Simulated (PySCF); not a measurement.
Gas-phase reaction: CCl3 + CH2 = t-C2H2Cl2 + Cl

Computed with PySCF and rigid-rotor harmonic-oscillator thermochemistry at 1 bar. † marks an energy on the PBE0/def2-TZVP geometry and frequencies; other levels use their own. Open shells (unrestricted): CCl3 (multiplicity 2), CH2 (multiplicity 3), Cl (multiplicity 2); the rest are closed-shell singlets. Spin-orbit splitting is ignored; it lowers the true energy and changes the entropy of Cl.

PBE0/def2-QZVP† gives ΔH°(298 K) = -311 kJ.

Question: What do ωB97X-V/def2-TZVP†, PBE/def2-SVP, PBE/def2-TZVP† give?

Answer: ωB97X-V/def2-TZVP†: -333 kJ; PBE/def2-SVP: -323 kJ; PBE/def2-TZVP†: -314 kJ. For scale, ΔH°(298 K) is -311 kJ at this level, -333 kJ at ωB97M-V/def2-TZVP†, and runs from -482 to -248 kJ over the 20 levels computed.
